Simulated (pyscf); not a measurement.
Substitution at C: Cl⁻ (SMILES [Cl-]) + H₃C–CH₂–Br (SMILES CCBr) → H₃C–CH₂–Cl (SMILES CCCl) + Br⁻ (SMILES [Br-])

Gas phase, singlet surface, charge -1. Bonds broken: C3–Br4. Bonds formed: Cl1–C3. Structures and frequencies: ωB97X-D3(BJ)/def2-SVPD in PySCF.

Transition state (Å):

```xyz
9

Cl     0.2245    -1.0758     1.5299
C     -0.3854     1.3441    -0.2139
C     -0.6582    -0.1093    -0.4862
Br    -1.7216     0.2252    -2.7504
H      0.0974     1.4431     0.7662
H     -1.3250     1.9109    -0.2187
H      0.2722     1.7556    -0.9899
H      0.0669    -0.7298    -0.9954
H     -1.5921    -0.5689    -0.1921
```

One imaginary mode, 417i cm⁻¹; descent along it reached the two sides named, in the forms told below.

| bond | change | reactant side (Å) | saddle | product side |
|---|---|---|---|---|
| C3–Br4 | breaks | 1.981 | 2.524 | 3.4 |
| Cl1–C3 | forms | 3.3 | 2.404 | 1.830 |

Electronic energies relative to the separated reactants (eV):

```
level                    barrier  reaction energy  reverse barrier
-----------------------  -------  ---------------  ---------------
ωB97X-D3(BJ)/def2-TZVPD     0.10            -0.35             0.45
PBE/def2-TZVPD             -0.21            -0.36             0.15
r²SCAN/def2-TZVPD          -0.23            -0.38             0.16
B3LYP-D3(BJ)/def2-TZVPD    -0.17            -0.36             0.18
PBE0-D3(BJ)/def2-TZVPD     -0.08            -0.39             0.30
M06-2X/def2-TZVPD          -0.01            -0.43             0.41
ωB97M-D3(BJ)/def2-TZVPD     0.04            -0.38             0.43
HF/def2-TZVPD               0.21            -0.49             0.70
```

With ωB97M-D3(BJ)/def2-TZVPD energies and thermal terms (ideal gas, 1 atm, RRHO with modes under 100 cm⁻¹ raised to 100, one conformer, R ln 2 for rigid chiral ones), in eV:

| T (K) | ΔH‡ | ΔG‡ | ΔH | ΔG |
|---|---|---|---|---|
| 298 | 0.01 | 0.31 | -0.37 | -0.37 |
| 600 | 0.01 | 0.61 | -0.38 | -0.36 |
| 900 | 0.01 | 0.91 | -0.38 | -0.36 |
| 1200 | 0.00 | 1.22 | -0.38 | -0.35 |

On the reactant side the descent ends in an ion–molecule complex with no new bond, 0.52 eV under the separated species and 0.62 eV under the saddle at ωB97X-D3(BJ)/def2-TZVPD. On the product side the descent ends in a complex, 0.29 eV under the separated species and 0.74 eV under the saddle at ωB97X-D3(BJ)/def2-TZVPD. At PBE, r²SCAN, B3LYP-D3(BJ), PBE0-D3(BJ), M06-2X the saddle lies under the separated reactants, which points to a path from their complex (located at ωB97X-D3(BJ) alone). This is the saddle that the search found; another between the same sides may lie lower. The angle at the attacked C is 164°. Elements up to Kr have no core potential and no relativistic terms here.
